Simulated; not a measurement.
# SiH3Cl (chlorosilane) at FCI/ANO-RCC-MB (sfX2C, accuracy low)

Aim: the energy change on altering one bond length of SiH3Cl (chlorosilane) at FCI/ANO-RCC-MB (sfX2C, accuracy low), from 2 runs. 

The calculation is run with an electronic-structure code.

3 further runs of the same task are left out: 3 set aside as unsound or not needed.

## Step 1: Starting point

SiH3Cl has 5 atoms, charge 0, and is taken as a singlet. SMILES: `[SiH3]Cl`. The coordinates come from a PBE0-D4/def2-TZVP relaxation.

Bond lengths: Si1–Cl2 2.054 Å, Si1–H3 1.481 Å, Si1–H4 1.481 Å, Si1–H5 1.481 Å. Angles: Cl2–Si1–H3 108.5°, Cl2–Si1–H4 108.5°, Cl2–Si1–H5 108.5°, H3–Si1–H4 110.4°, H3–Si1–H5 110.4°, H4–Si1–H5 110.4°.

## Step 2: Energy and forces at FCI/ANO-RCC-MB (sfX2C, accuracy low)

input.yaml

```yaml
crystal:
  periodic: [false, false, false]
  atoms:
    - {symbol: Si, position_ang: [-0.112000, 0.018600, -0.030900]}
    - {symbol: Cl, position_ang: [1.838300, -0.513500, 0.329900]}
    - {symbol: H, position_ang: [-0.950900, -0.488300, 1.079100]}
    - {symbol: H, position_ang: [-0.534700, -0.585700, -1.314900]}
    - {symbol: H, position_ang: [-0.190800, 1.495400, -0.104700]}
basis:
  gaussian:
    orbitals: ANO-RCC-MB.json
correlation:
  method: fci
  frozen_orbitals: {Cl: 5, H: 0, Si: 5}
accuracy: low
output:
  forces: true
```

The basis set ANO-RCC-MB is read from a file made from the Basis Set Exchange's data (not shown).

Run with:

```
dft run input.yaml --threads 1 --pin off --max-ram 2610MiB --events-out events.jsonl --progress --plain --runs-dir runs
```

The log of the run:

```text
Warning: RAYON_NUM_THREADS=1 ignored (pool sized by the plan → 1); use --threads N
Functional definition: HF
  name "HF"
  exchange = exact_x
  correlation = 0
519 factors; integrals over basis functions are off by at most 2.4e-8 eV
mean field evaluation 1: about -20465.2153 eV, gradient 8.2e0 eV
mean field evaluation 2: about -20465.2332 eV, gradient 8.2e0 eV
mean field evaluation 4: about -20465.7122 eV, gradient 4.4e-1 eV
mean field evaluation 8: about -20465.7139 eV, gradient 1.2e-6 eV
mean field -20465.71388417 eV, -752.1011130840 hartree, gradient 5.7e-6 eV, S^2 0.000000; 0 other end points of the search recorded, 0 dependent functions left out
10 core orbitals not correlated: weight in the atoms' cores, before any rotation towards them, 1.000 or more for the frozen orbitals, at most 0.000 for the correlated occupied ones
reference -20465.71388417 eV, -752.1011130840 hartree; 7, 7 occupied and 4, 4 virtual orbitals, 519 factors
state -20467.34600052 eV, -752.1610922538 hartree
the calculation of the forces begins
Total energy: -20467.34600052 eV, -752.1610922538 hartree
Relativity: scalar
Atom 0 at    -0.112000     0.018600    -0.030900 Å, force    -2.921891     0.796593    -0.538546 eV/Å
Atom 1 at     1.838300    -0.513500     0.329900 Å, force     4.936168    -1.346644     0.913023 eV/Å
Atom 2 at    -0.950900    -0.488300     1.079100 Å, force    -1.173100    -0.621516     1.402165 eV/Å
Atom 3 at    -0.534700    -0.585700    -1.314900 Å, force    -0.640917    -0.747202    -1.663722 eV/Å
Atom 4 at    -0.190800     1.495400    -0.104700 Å, force    -0.200259     1.918769    -0.112920 eV/Å
Dipole moment:    -0.393832     0.107459    -0.072859 e Å
```

Wall time 2.9 s (1 thread of Intel Xeon 6975P-C (Granite Rapids), shared host).

## Step 3: The distorted shape, same level

input.yaml

```yaml
crystal:
  periodic: [false, false, false]
  atoms:
    - {symbol: Si, position_ang: [-1.477212, 0.391071, -0.283460]}
    - {symbol: Cl, position_ang: [1.838300, -0.513500, 0.329900]}
    - {symbol: H, position_ang: [-2.316112, -0.115829, 0.826540]}
    - {symbol: H, position_ang: [-1.899912, -0.213229, -1.567460]}
    - {symbol: H, position_ang: [-1.556012, 1.867871, -0.357260]}
basis:
  gaussian:
    orbitals: ANO-RCC-MB.json
correlation:
  method: fci
  frozen_orbitals: {Cl: 5, H: 0, Si: 5}
accuracy: low
output:
  forces: true
```

The basis set ANO-RCC-MB is read from a file made from the Basis Set Exchange's data (not shown).

Run with:

```
dft run input.yaml --threads 1 --pin off --max-ram 2610MiB --events-out events.jsonl --progress --plain --runs-dir runs
```

The log of the run:

```text
Warning: RAYON_NUM_THREADS=1 ignored (pool sized by the plan → 1); use --threads N
[... 4 set-up lines as earlier in the session ...]
501 factors; integrals over basis functions are off by at most 2.4e-8 eV
mean field evaluation 1: about -20460.8253 eV, gradient 8.0e0 eV
mean field evaluation 2: about -20460.8304 eV, gradient 8.0e0 eV
mean field evaluation 4: about -20462.9575 eV, gradient 9.4e-1 eV
mean field evaluation 8: about -20462.9590 eV, gradient 1.5e-5 eV
mean field -20462.95895141 eV, -751.9998711724 hartree, gradient 2.6e-7 eV, S^2 0.000000; 0 other end points of the search recorded, 0 dependent functions left out; unrestricted orbitals would lower it
mean field evaluation 16: about -20463.5278 eV, gradient 6.8e0 eV
unrestricted determinant -20464.48145589 eV, -752.0558221803 hartree, S^2 0.8993
10 core orbitals not correlated: weight in the atoms' cores, before any rotation towards them, 1.000 or more for the frozen orbitals, at most 0.000 for the correlated occupied ones
reference -20462.95895141 eV, -751.9998711724 hartree; 7, 7 occupied and 4, 4 virtual orbitals, 501 factors
state -20466.05098028 eV, -752.1135011376 hartree
the calculation of the forces begins
Total energy: -20466.05098028 eV, -752.1135011376 hartree
Relativity: scalar
Atom 0 at    -1.477212     0.391071    -0.283460 Å, force     2.208216    -0.602948     0.410327 eV/Å
Atom 1 at     1.838300    -0.513500     0.329900 Å, force    -0.884588     0.241349    -0.163658 eV/Å
Atom 2 at    -2.316112    -0.115829     0.826540 Å, force    -0.957128    -0.707378     1.488442 eV/Å
Atom 3 at    -1.899912    -0.213229    -1.567460 Å, force    -0.409872    -0.836580    -1.665104 eV/Å
Atom 4 at    -1.556012     1.867871    -0.357260 Å, force     0.043372     1.905557    -0.070008 eV/Å
Dipole moment:    -0.197425     0.053869    -0.036519 e Å
```

Run time: 2.6 s. Hardware: 1 thread of Intel Xeon 6975P-C (Granite Rapids), shared host.

## Step 4: What came out

At FCI/ANO-RCC-MB (sfX2C, accuracy low), 10 core orbitals frozen:

```
                                                           quantity          value
                                          first shape: total energy  -752.16109 Eh
                    first shape: dipole moment (correlated density)         1.99 D
          first shape: correlation energy (10 core orbitals frozen)      -60.0 mEh
                              first shape: largest force on an atom     5.197 eV/Å
                                      distorted shape: total energy  -752.11350 Eh
                distorted shape: dipole moment (correlated density)         1.00 D
      distorted shape: correlation energy (10 core orbitals frozen)     -113.6 mEh
                          distorted shape: largest force on an atom     2.326 eV/Å
energy change with the Si1–Cl2 bond stretched from 2.054 to 3.491 Å       1.295 eV
```

**Reading.** With the Si1–Cl2 bond stretched from 2.054 to 3.491 Å the energy rises by 1.30 eV (30 kcal/mol). The first shape isn't relaxed at this level, so the change isn't measured from a minimum. The minimal basis adds a large error of its own. The largest force (first shape) is 5.20 eV/Å: the shape isn't a stationary point for this species at this level. The accuracy setting (first shape) is loose, so the last digits carry no meaning. The restricted solution (distorted shape) is unstable to spin breaking: an unrestricted one lies lower. Mulliken charges (distorted shape) run from -0.08 on Cl2 to +0.18 on Si1; they depend strongly on the basis. The accuracy setting (distorted shape) is loose, so the last digits carry no meaning.
